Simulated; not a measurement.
# Volume per atom (Å³) in related cells

A. Na (bcc, Im-3m)
B. Cs (bcc, Im-3m)

Plane-wave PAW calculations with the program, its PAW set soft_1. Each column's cells are at rest at that level. The structures are the rest points that the relaxations reached, not proven lowest.

```json
[
 {"cell": "A", "PBE": "37.26", "r2SCAN (own geometry)": "37.73"},
 {"cell": "B", "PBE": "116.48", "r2SCAN (own geometry)": "122.78"}
]
```

With PBE the value of B exceeds that of A by 79.22 Å³. With r2SCAN (own geometry) the value of B exceeds that of A by 85.05 Å³.
